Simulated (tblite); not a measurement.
**CH5O+ (SMILES C[OH2+]): GFN1-xTB**

What is the solvation energy at fixed shape (ALPB, water) of CH5O+ at GFN1-xTB? 

The calculation is run with tblite 0.8.0.

3 further runs of the same task are left out: 3 set aside as unsound or not needed.

## (1) The molecule

The species is CH5O+ (7 atoms), meant as a singlet with charge +1. SMILES: `C[OH2+]`. The coordinates come from a PBE0-D4/def2-TZVP relaxation.

Bond lengths: C1–O2 1.498 Å, C1–H3 1.086 Å, C1–H4 1.086 Å, C1–H5 1.087 Å, O2–H6 0.974 Å, O2–H7 0.974 Å. Angles: C1–O2–H6 114.4°, C1–O2–H7 114.4°, O2–C1–H3 104.9°, O2–C1–H4 104.9°, O2–C1–H5 108.6°, H6–O2–H7 110.3°, H3–C1–H4 111.4°, H3–C1–H5 113.1°, H4–C1–H5 113.1°.

## (2) A calculation of the kind “dissociation” at GFN1-xTB

File molecule.sdf:

```

     RDKit          3D

  7  6  0  0  0  0  0  0  0  0999 V2000
   -0.3102   -0.4436   -0.3331 C   0  0  0  0  0  0  0  0  0  0  0  0
    0.3093    0.5087    0.6432 O   0  0  0  0  0  0  0  0  0  0  0  0
   -0.0134   -1.4297    0.0116 H   0  0  0  0  0  0  0  0  0  0  0  0
   -1.3807   -0.2926   -0.2300 H   0  0  0  0  0  0  0  0  0  0  0  0
    0.0599   -0.2101   -1.3282 H   0  0  0  0  0  0  0  0  0  0  0  0
    0.0589    1.4404    0.5102 H   0  0  0  0  0  0  0  0  0  0  0  0
    1.2762    0.4269    0.7263 H   0  0  0  0  0  0  0  0  0  0  0  0
  2  1  1  0
  3  1  1  0
  4  1  1  0
  5  1  1  0
  6  2  1  0
  7  2  1  0
M  CHG  1   2   1
M  END
$$$$
```

File calc.py:

```python
import json
import numpy as np
from tblite.interface import Calculator
from rdkit import Chem

mol = Chem.MolFromMolFile("molecule.sdf", removeHs=False, sanitize=False)
symbols = [a.GetSymbol() for a in mol.GetAtoms()]
numbers = np.array([a.GetAtomicNum() for a in mol.GetAtoms()])
positions = mol.GetConformer().GetPositions() / 0.5291772

def run(atoms, charge, uhf):
    calculator = Calculator("GFN1-xTB", numbers[atoms], positions[atoms], charge=charge, uhf=uhf)
    calculator.set("verbosity", 0)
    calculator.add("spin-polarization", 1.0)
    return calculator.singlepoint()

res = run(list(range(len(numbers))), 1, 0)
a, b = [0, 1, 2, 3, 4, 6], [5]  # atoms on either side of the bond
channels = [[1, 1, 0, 1]]  # charge and unpaired electrons of a, then of b
print(f"whole molecule: E = {res.get('energy'):.8f} Eh")
print("fragment a:", " ".join(symbols[i] for i in a), "  fragment b:", " ".join(symbols[i] for i in b))
de = []
for qa, na, qb, nb in channels:
    ea, eb = run(a, qa, na).get("energy"), run(b, qb, nb).get("energy")
    de.append(float(ea + eb - res.get("energy")))
    print(f"a({qa:+d}, {na}) + b({qb:+d}, {nb}): E(a) = {ea:.6f}, E(b) = {eb:.6f} Eh, snapping energy {de[-1] * 27.211386:.3f} eV")
out = {k: np.asarray(res.get(k)).tolist() for k in ("energy", "gradient", "charges", "dipole", "orbital-energies", "orbital-occupations")}
out.update(symbols=symbols, positions=(positions * 0.529177210903).tolist(), snap=de)
json.dump(out, open("results.json", "w"))
```

Started as:

```
python calc.py
```

The program printed:

```text
whole molecule: E = -8.98654290 Eh
fragment a: C O H H H H   fragment b: H
a(+1, 1) + b(+0, 1): E(a) = -8.329372, E(b) = -0.437242 Eh, snapping energy 5.985 eV
```

It took 1.3 s on 1 thread of Intel Xeon at 2.50GHz (Skylake/Cascade Lake), shared host; peak memory 0.069 GiB.

## (3) A calculation of the kind “dissociation” at GFN1-xTB (ALPB water)

File xtb_job.py:

```python
# GFN1-xTB bond snapping energies
import json
import numpy as np
from tblite.interface import Calculator
from tblite.interface import symbols_to_numbers

geometry = """
C     -0.310200    -0.443600    -0.333100
O      0.309300     0.508700     0.643200
H     -0.013400    -1.429700     0.011600
H     -1.380700    -0.292600    -0.230000
H      0.059900    -0.210100    -1.328200
H      0.058900     1.440400     0.510200
H      1.276200     0.426900     0.726300
"""
lines = [l.split() for l in geometry.strip().splitlines()]
symbols = [l[0] for l in lines]
numbers = np.array(symbols_to_numbers(symbols))
positions = np.array([l[1:4] for l in lines], float) / 0.5291772

def run(atoms, charge, uhf):
    calc = Calculator("GFN1-xTB", numbers[atoms], positions[atoms], charge=charge, uhf=uhf)
    calc.set("verbosity", 0)
    calc.add("spin-polarization", 1.0)
    calc.add("alpb-solvation", "water")
    return calc.singlepoint()

res = run(list(range(len(numbers))), 1, 0)
a, b = [0, 1, 2, 3, 4, 5], [6]  # atoms on either side of the bond
channels = [[1, 1, 0, 1]]  # charge and unpaired electrons of a, then of b
print(f"whole molecule: E = {res.get('energy'):.8f} Eh")
print("fragment a:", " ".join(symbols[i] for i in a), "  fragment b:", " ".join(symbols[i] for i in b))
de = []
for qa, na, qb, nb in channels:
    ea, eb = run(a, qa, na).get("energy"), run(b, qb, nb).get("energy")
    de.append(float(ea + eb - res.get("energy")))
    print(f"a({qa:+d}, {na}) + b({qb:+d}, {nb}): E(a) = {ea:.6f}, E(b) = {eb:.6f} Eh, snapping energy {de[-1] * 627.5095:.3f} kcal/mol")
out = {k: np.asarray(res.get(k)).tolist() for k in ("energy", "gradient", "charges", "dipole", "orbital-energies", "orbital-occupations")}
out.update(symbols=symbols, positions=(positions * 0.529177210903).tolist(), snap=de)
json.dump(out, open("results.json", "w"))
```

Started as:

```
python xtb_job.py
```

The program printed:

```text
whole molecule: E = -9.09556304 Eh
fragment a: C O H H H H   fragment b: H
a(+1, 1) + b(+0, 1): E(a) = -8.438535, E(b) = -0.434119 Eh, snapping energy 139.878 kcal/mol
```

Wall time 0.52 s (1 thread of Intel Xeon at 2.50GHz (Skylake/Cascade Lake), shared host); peak memory 0.067 GiB.

## (4) Summary of results

At GFN1-xTB:

| quantity | value |
| --- | --- |
| gas phase: total energy | -8.98654 Eh |
| gas phase: HOMO energy | -20.73 eV |
| gas phase: LUMO energy | -12.24 eV |
| gas phase: HOMO–LUMO gap | 8.49 eV |
| gas phase: largest force on an atom | 0.813 eV/Å |
| ALPB, water: total energy | -9.09556 Eh |
| ALPB, water: HOMO energy | -15.70 eV |
| ALPB, water: LUMO energy | -6.47 eV |
| ALPB, water: HOMO–LUMO gap | 9.23 eV |
| ALPB, water: largest force on an atom | 0.908 eV/Å |
| energy change from gas to solvent at fixed shape | -2.967 eV |

The solvent model (ALPB, water) lowers the energy by 2.97 eV (−68 kcal/mol) at the same shape. The largest force (ALPB, water) is 0.91 eV/Å: the shape isn't a stationary point for this species at this level. The largest force (gas phase) is 0.81 eV/Å: the shape isn't a stationary point for this species at this level. Mulliken charges (gas phase) run from -0.42 on O2 to +0.46 on H6. Mulliken charges (ALPB, water) run from -0.46 on O2 to +0.50 on H7.
